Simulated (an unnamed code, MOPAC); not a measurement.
Molecule: C3H7F, charge 0, multiplicity 1. SMILES: FCCC
Coordinates optimised at B3LYP-D3(BJ)/def2-TZVP (unnamed code):
```xyz
11

C      1.5972     0.1985     0.1045
C      0.4634    -0.7788    -0.1922
C     -0.8764    -0.3178     0.3362
F     -1.2573     0.8787    -0.2853
H      1.3939     1.1739    -0.3382
H      1.7230     0.3383     1.1809
H      2.5435    -0.1649    -0.2985
H      0.3757    -0.9435    -1.2696
H      0.6749    -1.7544     0.2580
H     -0.8372    -0.1203     1.4111
H     -1.6624    -1.0486     0.1336
```
Charge 0, spin multiplicity 1.

PM3 beside other levels, property by property. Conventions: non-relativistic; LANL2DZ all-electron up to Ne; dispersion terms only where a functional's name holds one; frozen cores in correlated levels; no spin-orbit coupling; UHF or UKS for open shells. CBS(X,Y): correlation extrapolated as X^-3; Hartree-Fock from the larger set. The bracket is a focal-point correction in the basis named. Ab initio and DFT rows: single points at B3LYP-D3(BJ) geometries (unnamed code), with unscaled harmonic terms from B3LYP/6-31G* (unnamed code) at its own minima, enthalpies of formation by atomisation with measured atoms. Semi-empirical rows: MOPAC heats of formation at their own minima for 298 K.

Measured values: CRC Handbook, as tabulated in the package chemicals; they hold spin-orbit and core effects, anharmonicity and other conformers. Coupled cluster (unnamed code) is a level with limits of its own, used here on species with T1 under 0.025 (0.045 for open shells) and stable references: RI-MP2/CBS(cc-pVTZ,cc-pVQZ)+[CCSD(T)-MP2]/cc-pVTZ.

```tsv
property	PM3 (MOPAC)	B3LYP/LANL2DZ (unnamed code)	B3LYP/def2-TZVPD (unnamed code)	B3LYP-D3(BJ)/def2-TZVPD (unnamed code + dftd3)	to compare with
C-H bond dissociation enthalpy at 298 K, to [CH2]CCF + H atom (kcal/mol)	85.0	100.1	98.8	99.4	102.2 coupled cluster
enthalpy of formation at 298 K (kcal/mol)	-65.5	-35.9	-63.0	-69.5	-68.3 measured
C-C bond dissociation enthalpy at 298 K, to [CH2]C (C2H5) + [CH2]F (CH2F) (kcal/mol)	58.4	85.5	83.0	85.6	92.5 coupled cluster
C-F bond dissociation enthalpy at 298 K, to [CH2]CC + F atom (kcal/mol)	93.5	98.1	109.7	110.5	114.6 coupled cluster
```

As the rows show:
- C-H bond dissociation enthalpy at 298 K, to [CH2]CCF + H atom: PM3 lies 17.2 kcal/mol below coupled cluster.
- enthalpy of formation at 298 K: PM3 lies 2.8 kcal/mol above the measured value.
- C-C bond dissociation enthalpy at 298 K, to [CH2]C (C2H5) + [CH2]F (CH2F): PM3 lies 34.1 kcal/mol below coupled cluster.
- C-F bond dissociation enthalpy at 298 K, to [CH2]CC + F atom: PM3 lies 21.1 kcal/mol below coupled cluster.

The properties are those with a value to compare with, at most eight drawn at random. No case is left out for the size of its miss. Left out are saddle points of the reference geometry, anions that the best level run finds unbound, excited spin states, species near biochemistry, 298 K rows of species without real B3LYP wavenumbers, cases with under five habitual levels, runs that failed or that the program found above a lower state of the same kind, table entries that another table contradicts, and a share of species set aside by lot.
